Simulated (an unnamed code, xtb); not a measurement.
Species: prop-1-yne, C₃H₄, charge 0, multiplicity 1. SMILES: C#CC

Atoms: C1, C2, C3, H4, H5, H6, H7. Bonds: C1-C2, C1-C3, C2-H4, C3-H5, C3-H6, C3-H7.

Optimised bond lengths (Å) and angles (degrees) at several levels: GFN-FF with xtb; GFN1-xTB with xtb; GFN2-xTB with xtb; HF/def2-TZVP with the unnamed code; PBE/def2-TZVP with the unnamed code; r2SCAN/def2-TZVP with the unnamed code; wB97X-V/def2-TZVP with the unnamed code. The H-C≡C-C skeleton of propyne is linear. The GFN2-xTB optimisation alone began from an unsymmetrical geometry and stopped slightly short of linear, so its angles of 179.3° and 178.6° reflect incomplete convergence, not a bend predicted by the method; the other levels began from a symmetric geometry with a linear skeleton.

| coordinate | GFN-FF | GFN1-xTB | GFN2-xTB | HF/def2-TZVP | PBE/def2-TZVP | r2SCAN/def2-TZVP | wB97X-V/def2-TZVP |
|---|---|---|---|---|---|---|---|
| C1-C2 | 1.212 | 1.199 | 1.196 | 1.182 | 1.211 | 1.203 | 1.199 |
| C1-C3 | 1.408 | 1.455 | 1.446 | 1.464 | 1.453 | 1.449 | 1.463 |
| C2-H4 | 1.066 | 1.057 | 1.049 | 1.055 | 1.070 | 1.063 | 1.066 |
| C3-H5 | 1.093 | 1.092 | 1.090 | 1.083 | 1.100 | 1.093 | 1.093 |
| C2-C1-C3 | 180.0 | 180.0 | 179.3 | 180.0 | 180.0 | 180.0 | 180.0 |
| C1-C2-H4 | 180.0 | 180.0 | 178.6 | 180.0 | 180.0 | 180.0 | 180.0 |
